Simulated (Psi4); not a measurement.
**CH2N (SMILES C=[N]): UPBE/cc-pVDZ (sweep point 5)**

Aim: the vertical ionisation energy of CH2N at UPBE/cc-pVDZ (sweep point 5), from 2 runs. 

Program for the calculation: Psi4 1.11.

4 further runs of the same task are left out: 4 set aside as unsound or not needed.

### 1 The molecule

CH2N: 4 atoms, total charge 0, spin state doublet. As SMILES, `C=[N]`. The coordinates come from a PBE0-D4/def2-TZVP relaxation.

Bond lengths: C1–N2 1.237 Å, C1–H3 1.099 Å, C1–H4 1.099 Å. Angles: N2–C1–H3 121.4°, N2–C1–H4 121.4°, H3–C1–H4 117.1°.

### 2 The energy at UPBE/cc-pVDZ (sweep point 5)

Input file job.py:

```python
import psi4

psi4.set_memory(1600000000)
psi4.set_num_threads(1)
psi4.set_output_file('psi4.out', False)

m = psi4.geometry("""
0 2
C     -0.013600    -0.011010    -0.014470
N      0.727340     0.588370     0.773760
H     -0.870960     0.487800    -0.486820
H      0.157230    -1.065160    -0.272460
symmetry c1
""")

psi4.set_options({
    'basis': 'cc-pVDZ',
    'reference': 'uks',
    'puream': True,
    'scf_type': 'pk',
    'dft_radial_points': 99,
    'dft_spherical_points': 590,
    'd_convergence': 1e-06,
    'e_convergence': 1e-06,
    'maxiter': 100,
})

E, wfn = psi4.energy("PBE", return_wfn=True)
print(f'PBE energy: {E:.10f} Eh')
```

Run with:

```
$ python job.py
```

psi4.out, cut to the lines that bear on the results:

```text
[...]
  Running in c1 symmetry.
[...]
  Nuclear repulsion =   27.668170221788053
[...]
  Multiplicity = 2
[...]
  Nalpha       = 8
  Nbeta        = 7
[...]
    Number of basis functions: 38
[...]
   @UKS iter   1:   -93.72804222950850   -2.99656e-01   1.27179e-02 DIIS/ADIIS
[...]
   @UKS iter   9:   -93.86551445444488   -1.22054e-08   4.72504e-07 DIIS
[...]
   @S^2 Observed:                7.566428431E-01
[...]
    Orbital Energies [Eh]
    ---------------------
    Alpha Occupied:
       1A    -14.023451     2A     -9.940817     3A     -0.835441
       4A     -0.543510     5A     -0.439954     6A     -0.321348
       7A     -0.311834     8A     -0.211985
    Alpha Virtual:
       9A     -0.046696    10A      0.048130    11A      0.109490
      12A      0.195241    13A      0.418000    14A      0.434024
      15A      0.504490    16A      0.562384    17A      0.574339
      18A      0.667189    19A      0.736014    20A      0.756182
      21A      0.767877    22A      0.865934    23A      1.081481
      24A      1.222993    25A      1.344539    26A      1.353479
[...]
  @UKS Final Energy:   -93.86551445444488
   => Energetics <=
    Nuclear Repulsion Energy =             27.6681702217880527
    One-Electron Energy =                -180.9186577141226735
    Two-Electron Energy =                  72.2587763035065791
    DFT Exchange-Correlation Energy =     -12.8738032656168251
    Empirical Dispersion Energy =           0.0000000000000000
    VV10 Nonlocal Energy =                  0.0000000000000000
    Total Energy =                        -93.8655144544448774
[...]
 Multipole Moments:
 ------------------------------------------------------------------------------------
     Multipole            Electronic (a.u.)      Nuclear  (a.u.)        Total (a.u.)
 ------------------------------------------------------------------------------------
 L = 1.  Multiply by 2.5417464519 to convert [e a0] to [Debye]
 Dipole X            :          0.7742017           -1.2927458           -0.5185441
 Dipole Y            :          0.6262642           -1.0457387           -0.4194745
 Dipole Z            :          0.8236074           -1.3752480           -0.5516406
 Magnitude           :                                                    0.8655369
[...]
```

On the terminal:

```text
PBE energy: -93.8655144544 Eh
```

Run time: 11 s. Hardware: 1 thread of Intel Xeon at 2.70GHz, shared host; peak memory 0.49 GiB.

### 3 The singlet cation

Input file ch2n.py:

```python
import psi4

psi4.set_memory('1600 MB')
psi4.set_num_threads(1)
psi4.core.set_output_file('psi4.out', False)

mol = psi4.geometry("""
1 1
C     -0.013600    -0.011010    -0.014470
N      0.727340     0.588370     0.773760
H     -0.870960     0.487800    -0.486820
H      0.157230    -1.065160    -0.272460
symmetry c1
""")

psi4.set_options(dict(puream=True, scf_type='pk', dft_radial_points=99, dft_spherical_points=590, d_convergence=1e-06, e_convergence=1e-06))

result = psi4.energy("pbe/cc-pVDZ")
print(f'pbe/cc-pVDZ energy: {result:.10f} Eh')
```

Run with:

```
$ python ch2n.py
```

psi4.out, cut to the lines that bear on the results:

```text
[...]
  Running in c1 symmetry.
[...]
  Nuclear repulsion =   27.668170221788053
[...]
  Multiplicity = 1
[...]
  Nalpha       = 7
  Nbeta        = 7
[...]
    Number of basis functions: 38
[...]
   @RKS iter   1:   -93.42547357879218    2.91223e-03   9.31561e-03 ADIIS/DIIS
[...]
   @RKS iter   7:   -93.48478830705939   -2.18713e-07   5.31217e-07 DIIS
[...]
    Orbital Energies [Eh]
    ---------------------
    Doubly Occupied:
       1A    -14.457449     2A    -10.300410     3A     -1.203551
       4A     -0.883671     5A     -0.781315     6A     -0.676331
       7A     -0.660137
[...]
  @RKS Final Energy:   -93.48478830705939
   => Energetics <=
    Nuclear Repulsion Energy =             27.6681702217880527
    One-Electron Energy =                -175.4426111992782467
    Two-Electron Energy =                  66.7658263660030116
    DFT Exchange-Correlation Energy =     -12.4761736955722053
    Empirical Dispersion Energy =           0.0000000000000000
    VV10 Nonlocal Energy =                  0.0000000000000000
    Total Energy =                        -93.4847883070593895
[...]
 Multipole Moments:
 ------------------------------------------------------------------------------------
     Multipole            Electronic (a.u.)      Nuclear  (a.u.)        Total (a.u.)
 ------------------------------------------------------------------------------------
 L = 1.  Multiply by 2.5417464519 to convert [e a0] to [Debye]
 Dipole X            :          0.5246030           -1.2927458           -0.7681427
 Dipole Y            :          0.4243690           -1.0457387           -0.6213697
 Dipole Z            :          0.5580840           -1.3752480           -0.8171640
 Magnitude           :                                                    1.2821469
[...]
```

On the terminal:

```text
pbe/cc-pVDZ energy: -93.4847883071 Eh
```

Wall time 6.3 s (1 thread of Intel Xeon at 2.70GHz, shared host); peak memory 0.49 GiB.

### 4 Outcome

At UPBE/cc-pVDZ (sweep point 5):

| quantity | value |
| --- | --- |
| doublet CH2N: total energy | -93.86551 Eh |
| doublet CH2N: dipole moment | 2.20 D |
| doublet CH2N: HOMO energy (highest over α and β) | -5.77 eV |
| doublet CH2N: LUMO energy (lowest over α and β) | -3.47 eV |
| doublet CH2N: ⟨S²⟩ | 0.757 |
| singlet cation: total energy | -93.48479 Eh |
| singlet cation: HOMO energy | -17.96 eV |
| singlet cation: LUMO energy | -14.88 eV |
| singlet cation: HOMO–LUMO gap | 3.08 eV |
| vertical ionisation energy (to the singlet cation) | 10.360 eV |

The vertical ionisation energy comes to 10.36 eV (239 kcal/mol). Only the singlet of the ionised species was computed; a triplet could lie lower.
